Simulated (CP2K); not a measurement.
# SOF2 (thionyl fluoride): levels of theory compared

Aim: a comparison of 3 runs (AM1, RM1, GFN1-xTB) of SOF2 (thionyl fluoride). 

The calculation is run with CP2K 2026.2.

3 further runs of the same task are left out: 2 that didn't finish, 1 set aside as unsound or not needed.

### 1 The molecule

SOF2: 4 atoms, total charge 0, spin state singlet. SMILES: `O=S(F)F`. Geometry: relaxed at PBE0-D4/def2-TZVP.

Bond lengths: O1–S2 1.419 Å, S2–F3 1.588 Å, S2–F4 1.588 Å. Angles: O1–S2–F3 106.5°, O1–S2–F4 106.4°, F3–S2–F4 93.0°.

### 2 Energy and gradient at AM1 (run 1)

Input file job.inp:

```
&GLOBAL
 PROJECT_NAME job
 RUN_TYPE ENERGY_FORCE
 PRINT_LEVEL MEDIUM
&END GLOBAL

&FORCE_EVAL
 METHOD Quickstep
 &DFT
  CHARGE 0
  MULTIPLICITY 1
  &QS
   METHOD AM1
   EPS_DEFAULT 1.0E-10
   &SE
    &COULOMB
     CUTOFF [angstrom] 50
     RC_RANGE [angstrom] 0
    &END COULOMB
    &EXCHANGE
     CUTOFF [angstrom] 50
     RC_RANGE [angstrom] 0
    &END EXCHANGE
   &END SE
  &END QS
  &POISSON
   PERIODIC NONE
   POISSON_SOLVER ANALYTIC
  &END POISSON
  &SCF
   SCF_GUESS ATOMIC
   EPS_SCF 1.0E-06
   MAX_SCF 40
   &OT ON
    MINIMIZER DIIS
    PRECONDITIONER FULL_ALL
   &END OT
   &OUTER_SCF
    EPS_SCF 1.0E-06
    MAX_SCF 8
   &END OUTER_SCF
  &END SCF
  &PRINT
   &MOMENTS
    PERIODIC F
    REFERENCE COM
    MAX_MOMENT 1
   &END MOMENTS
   &MO_CUBES
    NLUMO 3
    NHOMO -1
    WRITE_CUBE F
   &END MO_CUBES
   &HIRSHFELD OFF
   &END HIRSHFELD
  &END PRINT
 &END DFT
 &SUBSYS
  &CELL
   ABC [angstrom] 12.1 11.2 12.3
   PERIODIC NONE
  &END CELL
  &COORD
   UNIT bohr
   O      1.7619806     0.1258558    -1.9233632
   S     -0.2859156    -0.8054013    -0.4643057
   F     -2.1248081     1.5197177     0.0007559
   F      0.6487430    -0.8401722     2.3869131
  &END COORD
  &TOPOLOGY
   &CENTER_COORDINATES
   &END CENTER_COORDINATES
  &END TOPOLOGY
 &END SUBSYS
 &PRINT
  &FORCES ON
  &END FORCES
 &END PRINT
&END FORCE_EVAL
```

Launch:

```sh
$ OMP_NUM_THREADS=1 cp2k.psmp -i job.inp > job.out 2>&1
```

What it wrote:

```text
CP2K| version string:                                       CP2K version 2026.2
[...]
 GLOBAL| Method name                                                        CP2K
[...]
 GLOBAL| Run type                                                   ENERGY_FORCE
[...]
                             - Atoms:                                          4
[...]
                             - Spherical basis functions:                     16
[...]
 Number of electrons:                                                         26
[...]
     1 OT DIIS     0.15E+00    0.0     0.30922704       -51.7140811260 -5.17E+01
[...]
     5 OT DIIS     0.15E+00    0.0     0.00000088       -54.6161091245 -4.73E-10
  *** SCF run converged in     5 steps ***
  Core-core repulsion energy [eV]:                           1710.26774707899926
  Core Hamiltonian energy [eV]:                             -2522.88792262701554
  Two-electron integral energy [eV]:                        -1347.11946918120088
  Electronic energy [eV]:                                   -3196.44765721761632
  Total energy [eV]:                                        -1486.17991013861706
  Atomic reference energy [eV]:                              1479.51327350149131
  Heat of formation [kcal/mol]:                              -153.73630522882777
[...]
 SE_DIPOLE| Moment [Debye]          2.28843121       3.00073211       0.30844786
 SE_DIPOLE| Derivative [a.u.]       0.00000000       0.00000000       0.00000000
 *** WARNING in qs_scf_post_se.F:140 :: Printing of MO cube files not ***
 *** implemented for Semi-Empirical method.                           ***
 ENERGY| Total FORCE_EVAL ( QS ) energy [hartree]            -54.616109124551450
 FORCES| Atomic forces [hartree/bohr]
 FORCES|   Atom     x               y               z               |f|
 FORCES|      1  4.74666884E-03  8.52439777E-03  2.90454569E-03   1.01800102E-02
 FORCES|      2 -2.38495864E-02  1.10598891E-02  3.86892687E-02   4.67758852E-02
 FORCES|      3  2.24377974E-02 -2.07510540E-02 -9.70926214E-03   3.20675968E-02
 FORCES|      4 -3.33487982E-03  1.16676713E-03 -3.18845523E-02   3.20797045E-02
 FORCES| Sum     0.00000000E+00 -1.11022302E-16  2.22044605E-16
 FORCES| Total atomic force                                       2.48253415E-16
[...]
```

Wall time 0.99 s (1 thread of Arm Neoverse N1, shared host); peak memory 0.13 GiB.

### 3 Energy and gradient at RM1 (run 2)

Input file run.inp:

```
&GLOBAL
  PROJECT run
  RUN_TYPE ENERGY_FORCE
  PRINT_LEVEL MEDIUM
&END

&FORCE_EVAL
  METHOD QUICKSTEP
  &DFT
    CHARGE 0
    MULTIPLICITY 1
    &QS
      METHOD RM1
      EPS_DEFAULT 1.0E-10
      &SE
        &COULOMB
          CUTOFF [angstrom] 50
          RC_RANGE [angstrom] 0
        &END
        &EXCHANGE
          CUTOFF [angstrom] 50
          RC_RANGE [angstrom] 0
        &END
      &END
    &END
    &POISSON
      PERIODIC NONE
      POISSON_SOLVER ANALYTIC
    &END
    &SCF
      SCF_GUESS ATOMIC
      EPS_SCF 1.0E-07
      MAX_SCF 150
      ADDED_MOS 2
      &DIAGONALIZATION
        ALGORITHM STANDARD
      &END
      &MIXING
        METHOD DIRECT_P_MIXING
        ALPHA 0.4
      &END
    &END
    &PRINT
      &MOMENTS
        PERIODIC F
        REFERENCE COM
        MAX_MOMENT 1
      &END
      &MO ON
        ENERGIES T
        OCCUPATION_NUMBERS T
        NDIGITS 6
        &EACH
          QS_SCF 0
        &END
        ADD_LAST NUMERIC
      &END
      &HIRSHFELD OFF
      &END
    &END
  &END
  &SUBSYS
    &CELL
      ABC [angstrom] 14.1 13.2 14.3
      PERIODIC NONE
    &END
    &COORD
      UNIT bohr
      O      1.7619806     0.1258558    -1.9233632
      S     -0.2859156    -0.8054013    -0.4643057
      F     -2.1248081     1.5197177     0.0007559
      F      0.6487430    -0.8401722     2.3869131
    &END
    &TOPOLOGY
      &CENTER_COORDINATES
      &END
    &END
  &END
  &PRINT
    &FORCES ON
    &END
  &END
&END
```

Launch:

```sh
$ OMP_NUM_THREADS=1 cp2k.psmp -i run.inp > run.out 2>&1
```

What it wrote:

```text
CP2K| version string:                                       CP2K version 2026.2
[...]
 GLOBAL| Method name                                                        CP2K
[...]
 GLOBAL| Run type                                                   ENERGY_FORCE
[...]
                             - Atoms:                                          4
[...]
                             - Spherical basis functions:                     16
[...]
 Number of electrons:                                                         26
[...]
     1 P_Mix/Diag. 0.40E+00    0.0     0.93890165       -51.1337562439 -5.11E+01
[...]
    20 DIIS/Diag.  0.85E-07    0.0     0.00000008       -54.3542776485 -2.13E-14
  *** SCF run converged in    20 steps ***
  Core-core repulsion energy [eV]:                           1711.78514274298846
  Core Hamiltonian energy [eV]:                             -2541.02537633960083
  Two-electron integral energy [eV]:                        -1299.62975948586700
  Electronic energy [eV]:                                   -3190.84025608253432
  Total energy [eV]:                                        -1479.05511333954564
  Atomic reference energy [eV]:                              1473.71829144149115
  Heat of formation [kcal/mol]:                              -123.07004640122661
[...]
 SE_DIPOLE| Moment [Debye]          2.35156947       3.14736145       0.38013453
 SE_DIPOLE| Derivative [a.u.]       0.00000000       0.00000000       0.00000000
 ENERGY| Total FORCE_EVAL ( QS ) energy [hartree]            -54.354277648513794
 FORCES| Atomic forces [hartree/bohr]
 FORCES|   Atom     x               y               z               |f|
 FORCES|      1  1.59943734E-02  1.68335459E-02 -1.95071691E-03   2.33022218E-02
 FORCES|      2 -2.69908544E-02 -3.22533747E-02 -5.06660117E-04   4.20599941E-02
 FORCES|      3  3.12147547E-03  9.73725606E-03 -8.17142814E-04   1.02579475E-02
 FORCES|      4  7.87500556E-03  5.68257273E-03  3.27451984E-03   1.02484060E-02
 FORCES| Sum     6.66133815E-16  1.11022302E-15  0.00000000E+00
 FORCES| Total atomic force                                       1.29473141E-15
[...]
```

Run time: 0.48 s. Hardware: 1 thread of Arm Neoverse N1, shared host; peak memory 0.13 GiB.

### 4 Energy and forces at GFN1-xTB (run 3)

Input file molecule.xyz:

```xyz
4

O      0.932400     0.066600    -1.017800
S     -0.151300    -0.426200    -0.245700
F     -1.124400     0.804200     0.000400
F      0.343300    -0.444600     1.263100
```

Input file gas.inp:

```
&GLOBAL
  PROJECT gas
  RUN_TYPE ENERGY_FORCE
  PRINT_LEVEL MEDIUM
&END GLOBAL

&FORCE_EVAL
  METHOD QS
  &DFT
    &QS
      METHOD XTB
      EPS_DEFAULT 1.0E-10
      &XTB
        GFN_TYPE 1
        CHECK_ATOMIC_CHARGES F
      &END XTB
    &END QS
    # cluster boundary conditions
    &POISSON
      PERIODIC NONE
      POISSON_SOLVER ANALYTIC
    &END POISSON
    # self-consistent field
    &SCF
      SCF_GUESS CORE
      EPS_SCF 1.0E-07
      MAX_SCF 25
      &OT
        MINIMIZER DIIS
        PRECONDITIONER FULL_ALL
      &END OT
      &OUTER_SCF
        EPS_SCF 1.0E-07
        MAX_SCF 2
      &END OUTER_SCF
    &END SCF
    # extra output
    &PRINT
      &MOMENTS
        PERIODIC F
        REFERENCE COM
        MAX_MOMENT 1
      &END MOMENTS
      &MO_CUBES
        NLUMO 1
        NHOMO -1
        WRITE_CUBE F
      &END MO_CUBES
      &HIRSHFELD OFF
      &END HIRSHFELD
    &END PRINT
  &END DFT
  &SUBSYS
    &CELL
      ABC 10.1 9.2 10.3
      PERIODIC NONE
    &END CELL
    &TOPOLOGY
      COORD_FILE_NAME molecule.xyz
      COORD_FILE_FORMAT XYZ
      &CENTER_COORDINATES
      &END CENTER_COORDINATES
    &END TOPOLOGY
  &END SUBSYS
  &PRINT
    &FORCES ON
    &END FORCES
  &END PRINT
&END FORCE_EVAL
```

Launch:

```sh
$ OMP_NUM_THREADS=1 cp2k.psmp gas.inp > gas.out
```

What it wrote:

```text
CP2K| version string:                                       CP2K version 2026.2
[...]
 GLOBAL| Method name                                                        CP2K
[...]
 GLOBAL| Run type                                                   ENERGY_FORCE
[...]
                             - Atoms:                                          4
[...]
                             - Spherical basis functions:                     21
[...]
 Number of electrons:                                                         26
[...]
     1 OT DIIS     0.15E+00    0.0     0.57972628       -17.7410705482 -1.77E+01
[...]
    11 OT DIIS     0.15E+00    0.0     7.3825E-09       -18.6094082652 -2.38E-12
  *** SCF run converged in    11 steps ***
[...]
 TB_DIPOLE| Moment [Debye]         -1.17385977      -1.44545083      -0.06551718
 TB_DIPOLE| Derivative [a.u.]       0.00000000       0.00000000       0.00000000
[...]
 ENERGY| Total FORCE_EVAL ( QS ) energy [hartree]            -18.609408265190012
 FORCES| Atomic forces [hartree/bohr]
 FORCES|   Atom     x               y               z               |f|
 FORCES|      1  9.82421778E-03  9.48111000E-04 -1.04932687E-02   1.44056536E-02
 FORCES|      2 -3.66326719E-03 -5.76956240E-04  3.71440248E-03   5.24873230E-03
 FORCES|      3 -8.23841981E-03  4.20882830E-03 -1.04957418E-03   9.31060699E-03
 FORCES|      4  2.07746922E-03 -4.57998306E-03  7.82844037E-03   9.30465485E-03
 FORCES| Sum    -6.50521303E-17  3.26995375E-16  8.15320034E-17
 FORCES| Total atomic force                                       3.43227654E-16
[...]
```

Run time: 1.3 s. Hardware: 1 thread of Arm Neoverse N1, shared host; peak memory 0.15 GiB.

### 5 All runs side by side

```
run     level  SCF convergence threshold  iteration cap  energy (Eh)  dipole moment (D)  heat of formation (kcal/mol)  largest force (eV/Å)  wall time
  1       AM1                      1e-06             40   -54.616109               3.79                        -153.7                 2.405     0.99 s
  2       RM1                      1e-07            150   -54.354278               3.95                        -123.1                 2.163     0.48 s
  3  GFN1-xTB                      1e-07             25   -18.609408               1.86                             –                 0.741      1.3 s
```

### 6 Results

```
                                        quantity         value
                             run 3: total energy  -18.60941 Eh
run 3: dipole moment (from atomic charges alone)        1.86 D
                              run 3: HOMO energy     -15.24 eV
                        run 3: dispersion energy  -1.90 kJ/mol
                 run 3: largest force on an atom    0.741 eV/Å
```

In words: The dipole moment (its size) runs from 1.86 D (GFN1-xTB) to 3.95 D (RM1). Some of these are taken from atomic charges alone. Force-field and semi-empirical energies have zeros of their own, so their totals don't compare. All runs together took 2.8 s, the longest 1.3 s.
